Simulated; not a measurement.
Program: an electronic-structure code.

Input:

```yaml
crystal:
  periodic: [false, false, false]
  atoms:
    - { symbol: Si, position_ang: [-0.853083, 0.37389, -0.781833] }
    - { symbol: C, position_ang: [0.210078, -0.405152, 0.304138] }
    - { symbol: S, position_ang: [1.036868, -0.412784, 1.776339] }
    - { symbol: H, position_ang: [-1.583022, -0.421577, -1.806225] }
    - { symbol: H, position_ang: [-1.042008, 1.8555, -0.888855] }
    - { symbol: H, position_ang: [2.231177, -0.989867, 1.396437] }
magnetization:
  spin_polarized: true
  initial_magnetization: 2
basis:
  gaussian: { orbitals: def2-SVPD }
hamiltonian:
  xc: blyp
neb:
  order_check: false
  images: 6
  f_tol: 0.03
  max_iterations: 8
  climbing: false
  final_atoms:
    - { symbol: Si, position_ang: [-0.60049145, 0.23439909, -0.61016189] }
    - { symbol: C, position_ang: [0.6054491, -0.38397916, 0.57547432] }
    - { symbol: S, position_ang: [1.1397777, 0.50941454, 1.90708136] }
    - { symbol: H, position_ang: [-0.99152974, -0.56015712, -1.81365692] }
    - { symbol: H, position_ang: [-1.15989467, 1.60463343, -0.47267047] }
    - { symbol: H, position_ang: [1.00669905, -1.40430078, 0.41393461] }
  initial_path:
    images:
      - { positions_ang: [[-0.853083, 0.37389, -0.781833], [0.210078, -0.405152, 0.304138], [1.036868, -0.412784, 1.776339], [-1.583022, -0.421577, -1.806225], [-1.042008, 1.8555, -0.888855], [2.231177, -0.989867, 1.396437]] }
      - { positions_ang: [[-0.80247201, 0.3777471, -0.74246014], [0.28601148, -0.45328675, 0.3061614], [1.11971987, -0.27532193, 1.74230724], [-1.48652691, -0.42072079, -1.78115507], [-1.10575389, 1.81983478, -0.84468665], [1.98903147, -1.04824242, 1.31983423]] }
      - { positions_ang: [[-0.75186102, 0.38160421, -0.70308727], [0.36194495, -0.50142149, 0.30818481], [1.20257174, -0.13785986, 1.70827547], [-1.39003183, -0.41986458, -1.75608515], [-1.16949978, 1.78416956, -0.80051831], [1.74688593, -1.10661784, 1.24323145]] }
      - { positions_ang: [[-0.70125003, 0.38546131, -0.66371441], [0.43787843, -0.54955624, 0.31020821], [1.2854236, -0.00039779, 1.67424371], [-1.29353674, -0.41900836, -1.73101522], [-1.23324567, 1.74850434, -0.75634996], [1.5047404, -1.16499326, 1.16662868]] }
      - { positions_ang: [[-0.66516552, 0.36553404, -0.63918997], [0.49436001, -0.54653155, 0.34897054], [1.30012499, 0.13134486, 1.69292119], [-1.20903784, -0.43880552, -1.73207693], [-1.25008662, 1.71266626, -0.69689503], [1.32981498, -1.22419809, 1.0262712]] }
      - { positions_ang: [[-0.64360749, 0.32182239, -0.62951394], [0.53138971, -0.49234742, 0.4244718], [1.24667589, 0.25736809, 1.76430791], [-1.13653514, -0.47925606, -1.75927026], [-1.22002263, 1.67665532, -0.62215351], [1.22210967, -1.28423232, 0.822159]] }
      - { positions_ang: [[-0.62204947, 0.27811074, -0.61983792], [0.56841941, -0.43816329, 0.49997306], [1.1932268, 0.38339132, 1.83569463], [-1.06403244, -0.51970659, -1.78646359], [-1.18995865, 1.64064438, -0.54741199], [1.11440436, -1.34426655, 0.61804681]] }
      - { positions_ang: [[-0.60049145, 0.23439909, -0.61016189], [0.6054491, -0.38397916, 0.57547432], [1.1397777, 0.50941454, 1.90708136], [-0.99152974, -0.56015712, -1.81365692], [-1.15989467, 1.60463343, -0.47267047], [1.00669905, -1.40430078, 0.41393461]] }
```

Launched with:

```bash
$ dft run input.yaml --threads 2 --pin off --max-ram 3072MiB --backend cpu --events-out ev --progress --plain --runs-dir out
```

Q: Does this input run?

A: The input was rejected before any iteration.

```
Error: a molecule whose nuclei and cores have a total charge of 39 cannot have a net charge of 0 together with 2 unpaired electrons
```

Run time: the BLYP/def2-SVPD path search behind this (6 atoms in its input) lasted 0.03 s of wall time on 2 threads of Arm Neoverse V2. The host was shared with other jobs. The program was a development build.
